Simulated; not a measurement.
# Nudged elastic band run: CH4OS2

Input file:

```yaml
crystal:
  periodic: [false, false, false]
  atoms:
    - { symbol: C, position_ang: [-0.418107, 1.143487, -0.520902] }
    - { symbol: S, position_ang: [0.305527, 0.760973, 1.124886] }
    - { symbol: S, position_ang: [1.429563, -0.925763, 0.799264] }
    - { symbol: O, position_ang: [0.386296, -2.251383, 0.989617] }
    - { symbol: H, position_ang: [0.366254, 1.255058, -1.272269] }
    - { symbol: H, position_ang: [-0.95312, 2.091494, -0.409625] }
    - { symbol: H, position_ang: [-1.126874, 0.369575, -0.823442] }
    - { symbol: H, position_ang: [0.010442, -2.44344, 0.112461] }
basis:
  gaussian: { orbitals: "6-31G*" }
hamiltonian:
  xc: b3lyp
  dispersion: d4
neb:
  order_check: false
  images: 5
  f_tol: 0.05
  max_iterations: 60
  final_atoms:
    - { symbol: C, position_ang: [-0.40806076, 1.23287401, -0.54958153] }
    - { symbol: S, position_ang: [0.19360506, 0.61930544, 1.07453377] }
    - { symbol: S, position_ang: [1.3731205, -0.98314253, 0.56388605] }
    - { symbol: O, position_ang: [0.31119051, -2.28147159, 0.30317695] }
    - { symbol: H, position_ang: [0.43147374, 1.52061384, -1.18541597] }
    - { symbol: H, position_ang: [-1.03055089, 2.10851712, -0.34209428] }
    - { symbol: H, position_ang: [-1.00976155, 0.46490632, -1.03882075] }
    - { symbol: H, position_ang: [0.13896438, -2.68160162, 1.17430576] }
  initial_path:
    images:
      - { positions_ang: [[-0.418107, 1.143487, -0.520902], [0.305527, 0.760973, 1.124886], [1.429563, -0.925763, 0.799264], [0.386296, -2.251383, 0.989617], [0.366254, 1.255058, -1.272269], [-0.95312, 2.091494, -0.409625], [-1.126874, 0.369575, -0.823442], [0.010442, -2.44344, 0.112461]] }
      - { positions_ang: [[-0.42716322, 1.19027291, -0.52696804], [0.27499531, 0.74698447, 1.10858551], [1.36083257, -0.93394637, 0.73207123], [0.30552258, -2.23675851, 0.91029012], [0.36368585, 1.269847, -1.27061249], [-0.91160403, 2.1561762, -0.39943616], [-1.1670295, 0.45483746, -0.83473281], [0.20074143, -2.64741216, 0.28079264]] }
      - { positions_ang: [[-0.43621944, 1.23705883, -0.53303408], [0.24446361, 0.73299595, 1.09228503], [1.29210215, -0.94212975, 0.66487846], [0.22474917, -2.22213403, 0.83096324], [0.3611177, 1.28463601, -1.26895599], [-0.87008805, 2.22085841, -0.38924732], [-1.207185, 0.54009991, -0.84602361], [0.39104086, -2.85138433, 0.44912428]] }
      - { positions_ang: [[-0.44527566, 1.28384474, -0.53910012], [0.21393192, 0.71900742, 1.07598454], [1.22337172, -0.95031312, 0.59768568], [0.14397575, -2.20750954, 0.75163636], [0.35854956, 1.29942501, -1.26729948], [-0.82857208, 2.28554061, -0.37905848], [-1.2473405, 0.62536237, -0.85731442], [0.58134029, -3.05535649, 0.61745591]] }
      - { positions_ang: [[-0.43287069, 1.2668545, -0.54259392], [0.2071563, 0.68577343, 1.07550095], [1.27328798, -0.96125626, 0.58641914], [0.199714, -2.23216356, 0.60214989], [0.38285762, 1.37315462, -1.24000498], [-0.89589835, 2.22653278, -0.36673708], [-1.16814751, 0.57187702, -0.91781653], [0.43388165, -2.93077153, 0.80307253]] }
      - { positions_ang: [[-0.42046572, 1.24986426, -0.54608772], [0.20038068, 0.65253944, 1.07501736], [1.32320424, -0.97219939, 0.57515259], [0.25545226, -2.25681757, 0.45266342], [0.40716568, 1.44688423, -1.21271048], [-0.96322462, 2.16752495, -0.35441568], [-1.08895453, 0.51839167, -0.97831864], [0.28642302, -2.80618658, 0.98868914]] }
      - { positions_ang: [[-0.40806076, 1.23287401, -0.54958153], [0.19360506, 0.61930544, 1.07453377], [1.3731205, -0.98314253, 0.56388605], [0.31119051, -2.28147159, 0.30317695], [0.43147374, 1.52061384, -1.18541597], [-1.03055089, 2.10851712, -0.34209428], [-1.00976155, 0.46490632, -1.03882075], [0.13896438, -2.68160162, 1.17430576]] }
```

Run as:

```bash
$ dft run input.yaml --threads 1 --pin off --max-ram 2048MiB --backend cpu --events-out ev --progress --plain --runs-dir out
```

Output, in part (warnings, iteration lines, the closing report on the highest movable image, with atoms numbered from 0):

```
NEB end point (image 0): max|allowed force component| = 1.291e-2 eV/Å (the criterion of neb.relax_end_points is 1.000e-2)
NEB end point (image 6): max|allowed force component| = 2.213e-3 eV/Å (the criterion of neb.relax_end_points is 1.000e-2)
NEB iter   1: max|band force component| = 1.952e1 eV/Å  barrier→ = 2.3684 eV  barrier← = 2.4230 eV  Δτ_max = 0.2000 Å  (189 SCF iters)
NEB iter   2: max|band force component| = 1.310e0 eV/Å  barrier→ = 0.2976 eV  barrier← = 0.3523 eV  Δτ_max = 0.0886 Å  (159 SCF iters)
NEB iter   3: max|band force component| = 9.208e-1 eV/Å  barrier→ = 0.2653 eV  barrier← = 0.3199 eV  Δτ_max = 0.0792 Å  (148 SCF iters)
NEB iter   4: max|band force component| = 4.911e-1 eV/Å  barrier→ = 0.2555 eV  barrier← = 0.3101 eV  CI = image 3  Δτ_max = 0.0587 Å  (146 SCF iters)
NEB iter   5: max|band force component| = 1.646e-1 eV/Å  barrier→ = 0.2540 eV  barrier← = 0.3087 eV  CI = image 3  Δτ_max = 0.0147 Å  (146 SCF iters)
NEB iter   6: max|band force component| = 6.252e-2 eV/Å  barrier→ = 0.2534 eV  barrier← = 0.3081 eV  CI = image 3  Δτ_max = 0.0060 Å  (133 SCF iters)
NEB iter   7: max|band force component| = 1.888e-2 eV/Å  barrier→ = 0.2534 eV  barrier← = 0.3081 eV  CI = image 3  Δτ_max = 0.0000 Å  (257 SCF iters)
Total energy: -24819.22896026 eV, -912.0898412121 hartree
Atom 0 at    -0.416867     1.232705    -0.527920 Å, force     0.004420    -0.002180     0.007183 eV/Å
Atom 1 at     0.342345     0.762428     1.080248 Å, force    -0.004696     0.007436    -0.004232 eV/Å
Atom 2 at     1.331495    -0.953190     0.651284 Å, force    -0.005807    -0.015929    -0.000712 eV/Å
Atom 3 at     0.025539    -2.097621     0.737684 Å, force     0.012323    -0.008400    -0.003731 eV/Å
Atom 4 at     0.353033     1.400241    -1.283583 Å, force    -0.000684     0.000279    -0.000150 eV/Å
Atom 5 at    -0.968181     2.161217    -0.349223 Å, force    -0.000827    -0.000462    -0.000861 eV/Å
Atom 6 at    -1.108074     0.452641    -0.850835 Å, force    -0.000627     0.000258    -0.000634 eV/Å
Atom 7 at     0.440690    -2.958419     0.542335 Å, force    -0.004102     0.019000     0.003136 eV/Å
Dipole moment:     0.019737    -0.023943    -0.363036 e Å
```

The run converged. A vibrational analysis at the climbing image gives one clearly imaginary mode, 393i cm⁻¹: a first-order saddle point.

Final band (atoms are numbered from 1 in the order of the input):

| image | path coordinate (Å) | energy (eV) | dihedral S2–S3–O4–H8 (°) |
| --- | --- | --- | --- |
| 0 | 0.00 | 0.000 | 91 |
| 1 | 0.36 | 0.046 | 113 |
| 2 | 0.73 | 0.181 | 146 |
| 3 | 1.09 | 0.253 | -180 |
| 4 | 1.46 | 0.173 | -146 |
| 5 | 1.83 | 0.009 | -112 |
| 6 | 2.19 | -0.055 | -85 |

Run time: 73 s on 1 thread of Intel(R) Xeon(R) 6975P-C (Granite Rapids), on a shared host, peak memory 0.16 GiB.
